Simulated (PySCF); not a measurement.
Metal–ligand bonds in Ta(F)4–Y. Gas-phase values, no solvent. One relaxed conformer stands for each flexible species; it need not be the lowest. Multiplicities are imposed; where one is given, others were not computed. Strings in code marks are SMILES.

B3LYP has the VWN-RPA correlation part, as in Gaussian. 

A: free radical OH (`[OH]`)
B: free radical OCH3 (`[O]C`)
C: free radical NH2 (`[NH2]`)
D: free radical SH (`[SH]`)
E: free radical CH3 (`[CH3]`)

Q: Put the candidates in order of highest occupied spin orbital, lowest first, for B3LYP-D3(BJ)/def2-TZVP // PBE-D3(BJ)/def2-SVP (PySCF).

A: A (-8.82 eV), C (-8.57 eV), B (-7.51 eV), D (-7.17 eV), E (-6.45 eV)
